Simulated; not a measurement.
# Counterpoise correction, worked out

The pair of N2 (SMILES N#N, atoms 1–2) and CH2O2 (SMILES OC=O, atoms 3–7), both closed shells, in one local arrangement (a lower one may exist), relaxed at PBE0-D4/def2-TZVP:

N1  (-0.528, -0.322, -2.174)
N2  (-0.109, -0.467, -3.168)
O3  (-0.835, 0.137, 0.953)
C4  (0.438, 0.199, 1.344)
O5  (1.387, 0.097, 0.624)
H6  (-0.842, -0.004, -0.008)
H7  (0.488, 0.359, 2.430)
(Å)

Computed with an electronic-structure code (basis: def2-TZVPPD); correlated methods freeze the cores.

MP2 total energies in eV:

| system | geometry | basis functions | energy |
| --- | --- | --- | --- |
| pair | pair | all | -8132.02608 |
| N2 | as in the pair | all (partner as ghosts) | -2975.88051 |
| CH2O2 | as in the pair | all (partner as ghosts) | -5156.06310 |
| N2 | as in the pair | its own | -2975.86803 |
| CH2O2 | as in the pair | its own | -5156.05688 |
| N2 | free (PBE0-D4 minimum) | its own | -2975.87102 |
| CH2O2 | free (PBE0-D4 minimum) | its own | -5156.05766 |

(1) Work out the interaction energy with and without the counterpoise correction, the superposition error, and the binding energy from the relaxed fragments.

No T1 diagnostic of these runs exceeds 0.017.

Answers

(1) Without correction: -8132.02608 − (-2975.86803) − (-5156.05688) = -0.10117 eV.
With correction (each fragment in the whole basis): -8132.02608 − (-2975.88051) − (-5156.06310) = -0.08247 eV = -1.90 kcal/mol.
The superposition error is the difference, 0.01870 eV, 18 % of the uncorrected value: each fragment borrows its partner's functions.
Deformation from the free shapes: 0.00299 eV for N2 and 0.00078 eV for CH2O2.
Binding energy from relaxed fragments: -0.08247 + 0.00299 + 0.00078 = -0.07870 eV = -1.81 kcal/mol (electronic, without zero-point energy; negative means bound). For comparison, the corrected interaction energy by CCSD(T) at an estimated basis limit (MP2 extrapolated from triple and quadruple zeta, plus CCSD(T) − MP2 in triple zeta) is -0.083 eV.

For scale, one of the runs: CCSD(T)/def2-TZVPPD, 225 basis functions, launched by `dft run in.yaml --threads 4 --pin off --events-out ev --progress --plain --max-ram 9574MiB`. Time: 45 s of wall clock on 4 CPU threads of an Intel Xeon Platinum 8488C; the host was shared. Peak host memory: 4 GiB.
